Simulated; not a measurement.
Input file for C$_{2}$H$_{2}$O$_{3}$S (`C#CS(=O)(=O)O`):

```yaml
crystal:
  periodic: [false, false, false]
  atoms:
    - {symbol: C, position_ang: [1.485663, -1.300494, -0.628575]}
    - {symbol: C, position_ang: [0.678258, -0.450249, -0.377725]}
    - {symbol: S, position_ang: [-0.421377, 0.808555, -0.043958]}
    - {symbol: O, position_ang: [-0.896652, 1.314708, -1.276404]}
    - {symbol: O, position_ang: [0.157491, 1.637824, 0.956548]}
    - {symbol: O, position_ang: [-1.621413, 0.011927, 0.605397]}
    - {symbol: H, position_ang: [2.201794, -2.057035, -0.854825]}
    - {symbol: H, position_ang: [-1.491563, -0.022235, 1.563642]}
basis:
  gaussian: {orbitals: def2-TZVPP}
correlation: {method: ccsd_t}
output: {orbitals: {seedname: orbitals}}
```

```sh
$ dft run in.yaml --threads 4 --pin off --events-out ev --progress --plain --max-ram 10444MiB
```

Output of the program, abridged:

```
Functional definition: HF
1411 factors; integrals over basis functions are off by at most 6.5e-4 eV
mean field evaluation 1: about -19014.6991 eV, gradient 6.2e1 eV
mean field evaluation 2: about -19015.2541 eV, gradient 6.2e1 eV
mean field evaluation 4: about -19021.9534 eV, gradient 6.2e0 eV
mean field evaluation 8: about -19022.0797 eV, gradient 6.8e-1 eV
mean field -19022.08075517 eV, -699.0485741230 hartree, gradient 3.0e-6 eV, S^2 0.000000; 0 other end points of the search recorded, 0 dependent functions left out
10 core orbitals not correlated: weight in the atoms' cores, before any rotation towards them, 1.000 or more for the frozen orbitals, at most 0.000 for the correlated occupied ones
reference -19022.08075517 eV, -699.0485741230 hartree; 17, 17 occupied and 198, 198 virtual orbitals, 1411 factors
second order -32.51217050 eV of doubles, -0.00000000 eV of singles
cycle   1  -31.40879572 eV  change     1.1e0 eV  update   1.5e-1
cycle   2  -32.31753960 eV  change   -9.1e-1 eV  update   5.0e-2
cycle   3  -32.53385477 eV  change   -2.2e-1 eV  update   2.4e-2
cycle   4  -32.51947292 eV  change    1.4e-2 eV  update   7.2e-3
cycle   5  -32.51533723 eV  change    4.1e-3 eV  update   3.3e-3
cycle   6  -32.51865333 eV  change   -3.3e-3 eV  update   1.1e-3
cycle   7  -32.51877804 eV  change   -1.2e-4 eV  update   3.7e-4
cycle   8  -32.51851314 eV  change    2.6e-4 eV  update   1.2e-4
cycle   9  -32.51853878 eV  change   -2.6e-5 eV  update   4.5e-5
cycle  10  -32.51856441 eV  change   -2.6e-5 eV  update   1.7e-5
perturbative correction -1.55128067 eV, -0.0570085130 hartree
Total energy: -19056.15060024 eV, -700.3006178361 hartree
```

It took 120 s on 4 threads of an Arm Neoverse V1 on a shared host, with 4 GiB of host memory at the peak.

The correlation energy is -34.070 eV, 4.6 % of it from (T); the T1 diagnostic reads 0.0164.
